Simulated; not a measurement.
**A rate constant, worked out**

An elementary step of C3H4O2, closed shell (C₃H₄O₂ (C=CC(=O)O) → C₃H₄O₂ (C=CC(=O)O); H–O broken or loosened, H–O formed or tightened). The start structure is the reactant molecule, and the electronic barrier above it is 1.513 eV by CCSD(T) at an estimated basis limit (MP2 extrapolated from triple and quadruple zeta, plus CCSD(T) − MP2 in triple zeta). Program: an electronic-structure code. Basis: def2-TZVPP and def2-QZVPP. Cores are frozen in the correlated methods. Extrapolation: Hartree–Fock as exp(−7.88 √X), correlation as X^−2.97. Harmonic wavenumbers at PBE0-D4/def2-TZVP, in cm⁻¹:

Start: 118, 273, 486, 496, 627, 654, 843, 852, 1019, 1029, 1074, 1180, 1292, 1372, 1443, 1715, 1834, 3166, 3211, 3264, 3790.

Saddle: 1899i, 121, 258, 475, 523, 728, 802, 1000, 1027, 1028, 1092, 1177, 1307, 1421, 1530, 1635, 1725, 2235, 3166, 3219, 3263.

Task: Work out the transition-state-theory rate constant at 600 K from these numbers alone (harmonic vibrations; rotation, path degeneracy and anharmonicity left out), and the Wigner tunnelling factor. Use 1 cm⁻¹ = 1.2398 × 10⁻⁴ eV and k_B = 8.617 × 10⁻⁵ eV/K.

Result: Zero-point energies, half the sums: start 29738/2 cm⁻¹ = 1.8435 eV; saddle, real modes only, 27732/2 cm⁻¹ = 1.7192 eV.
Barrier with zero-point energy: 1.513 + 1.7192 − 1.8435 = 1.3887 eV.
k_BT = 0.05170 eV, so the barrier is 26.86 k_BT.
Vibrational partition functions from the zero-point level, ln q = −Σ ln(1 − exp(−hν/k_BT)): start 4.102, saddle 3.781.
k = (k_BT/h) exp(ln q‡ − ln q) exp(−E0/k_BT), with log₁₀(k_BT/h in s⁻¹) = 13.10: log₁₀ k = 13.10 + (-0.321 − 26.86)/2.3026 = 1.30, so k ≈ 2 × 10^(1) s⁻¹.
Wigner factor: 1 + (hν‡/k_BT)²/24 = 1 + (4.55)²/24 = 1.86, too large for this simple formula to be trusted. A change of 1 kcal/mol (0.043 eV) in the barrier would change k by a factor of 2.3 at this temperature.

T1 diagnostic: at most 0.020. The restricted Hartree–Fock reference is unstable towards an unrestricted one at one or more of these structures.

For scale, one of the runs: CCSD(T)/def2-TZVPP, 211 basis functions, launched by `dft run in.yaml --threads 4 --pin off --events-out ev --progress --plain --max-ram 9574MiB`. The run took 61 s on 4 CPU threads of an Arm Neoverse V2 (shared host), with 3.2 GiB of host memory at its peak.
